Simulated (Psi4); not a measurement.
**Two attempts at HO2 (hydroperoxy)**

Aim: energy and gradient of HO2 (hydroperoxy) at UHF/jun-cc-pVDZ.

The results are computed with Psi4 1.11.

4 further runs of the same task are left out: 2 that didn't finish, 2 set aside as unsound or not needed.

## 1. The system as given

HO2 has 3 atoms, charge 0, and is taken as a doublet. As SMILES, `[O]O`. Geometry: relaxed at GFN2-xTB.

Bond lengths: O1–O2 1.302 Å, O2–H3 0.983 Å. Angles: O1–O2–H3 108.4°.

## 2. First attempt

Contents of ho2.xyz:

```xyz
3
HO2
O     -0.366460     0.947510    -0.094170
O     -0.239810    -0.346560    -0.168450
H      0.606270    -0.600950     0.262620
```

Contents of calc.py:

```python
import psi4

psi4.set_memory('10 MB')
psi4.set_num_threads(1)
psi4.core.set_output_file('ho2.out', False)

with open('ho2.xyz') as f:
    atoms = ''.join(f.readlines()[2:])
m = psi4.geometry('0 2\n' + atoms + '')

psi4.set_options({
    'basis': 'jun-cc-pVDZ',
    'reference': 'uhf',
    'scf_type': 'pk',
})

result, w = psi4.gradient('scf', molecule=m, return_wfn=True)
print('gradient / Eh bohr^-1')
print(result.np.round(6))
print(f'energy = {w.energy():.10f} Eh')
for k, v in sorted(psi4.core.scalar_variables().items()):
    print(f'{k:45s} {v:18.10f}')
```

Started as:

```bash
$ python calc.py
```

stdout:

```text
psi4.driver.p4util.exceptions.ValidationError: set_memory(): Requested 9.54 MiB (10.0 MB); minimum 250 MiB (263 MB). Please, sir, I want some more.
```

It took 1.4 s on 1 thread of Intel Xeon Platinum 8175M at 2.50GHz (Skylake/Cascade Lake), shared host; peak memory 0.13 GiB.

## 3. Reading the log

The input was rejected.

The telling line is `psi4.driver.p4util.exceptions.ValidationError: set_memory(): Requested 9.54 MiB`. What is wrong: too little memory is allowed.

## 4. Try two

ho2.xyz is that of step 2.

Contents of run.py:

```python
import psi4

psi4.set_memory('1600 MB')
psi4.set_num_threads(1)
psi4.set_output_file('output.dat', False)

with open('ho2.xyz') as f:
    atoms = ''.join(f.readlines()[2:])
geom = psi4.geometry('0 2\n' + atoms + '')

psi4.set_options({
    'basis': 'jun-cc-pVDZ',
    'reference': 'uhf',
    'scf_type': 'pk',
})

energy_value, wavefunction = psi4.gradient('scf', molecule=geom, return_wfn=True)
print('gradient / Eh bohr^-1')
print(energy_value.np.round(6))
print(f'energy = {wavefunction.energy():.10f} Eh')
```

Started as:

```bash
$ python run.py
```

output.dat:

```text
[...]
  Running in cs symmetry.
[...]
  Nuclear repulsion =   32.582963967760712
[...]
  Multiplicity = 2
[...]
  Nalpha       = 9
  Nbeta        = 8
[...]
    Number of basis functions: 41
[...]
   @UHF iter   1:  -150.13189326730938   -6.90694e-01   9.46016e-03 ADIIS/DIIS
[...]
   @UHF iter  17:  -150.19545116816900   -2.55795e-13   3.35887e-09 DIIS
[...]
   @S^2 Observed:                7.612076891E-01
[...]
    Orbital Energies [Eh]
    ---------------------
    Alpha Occupied:
       1Ap   -20.693947     2Ap   -20.683255     3Ap    -1.601569
       4Ap    -1.208571     5Ap    -0.782964     1App   -0.766075
       6Ap    -0.686264     2App   -0.524673     7Ap    -0.519592
    Alpha Virtual:
       8Ap     0.111487     9Ap     0.153207     3App    0.187448
      10Ap     0.192826    11Ap     0.236433     4App    0.240334
      12Ap     0.248189    13Ap     0.315771    14Ap     0.373749
      15Ap     0.467262    16Ap     0.935715     5App    1.271487
      17Ap     1.271566    18Ap     1.287338     6App    1.332265
      19Ap     1.349060    20Ap     1.408109     7App    1.519621
[...]
  @UHF Final Energy:  -150.19545116816900
   => Energetics <=
    Nuclear Repulsion Energy =             32.5829639677607119
    One-Electron Energy =                -271.6366037172882670
    Two-Electron Energy =                  88.8581885813585473
    Total Energy =                       -150.1954511681690008
  UHF NO Occupations:
  HONO-2 :    7 Ap 1.9982215
  HONO-1 :    1App 1.9971839
[...]
 Multipole Moments:
 ------------------------------------------------------------------------------------
     Multipole            Electronic (a.u.)      Nuclear  (a.u.)        Total (a.u.)
 ------------------------------------------------------------------------------------
 L = 1.  Multiply by 2.5417464519 to convert [e a0] to [Debye]
 Dipole X            :         -0.1271162            0.8968994            0.7697832
 Dipole Y            :          0.4531570           -0.8228382           -0.3696812
 Dipole Z            :          0.0000000            0.0000000            0.0000000
 Magnitude           :                                                    0.8539498
[...]
  -Total Gradient:
     Atom            X                  Y                   Z
    ------   -----------------  -----------------  -----------------
       1       -0.004416007531     0.004662025937     0.000000000000
       2       -0.022926126511     0.008375794804     0.000000000000
       3        0.027342134042    -0.013037820741     0.000000000000
[...]
```

On the terminal:

```text
gradient / Eh bohr^-1
[[-0.004416  0.004662  0.      ]
 [-0.022926  0.008376  0.      ]
 [ 0.027342 -0.013038  0.      ]]
energy = -150.1954511682 Eh
```

Wall time 3.6 s (1 thread of Intel Xeon Platinum 8175M at 2.50GHz (Skylake/Cascade Lake), shared host); peak memory 0.22 GiB.

## 5. What came out

At UHF/jun-cc-pVDZ:

```
                          quantity          value
                      total energy  -150.19545 Eh
                     dipole moment         2.17 D
HOMO energy (highest over α and β)      -13.13 eV
 LUMO energy (lowest over α and β)        2.65 eV
                              ⟨S²⟩          0.761
          largest force on an atom     1.558 eV/Å
```

The largest force is 1.56 eV/Å: the shape isn't a stationary point for this species at this level.
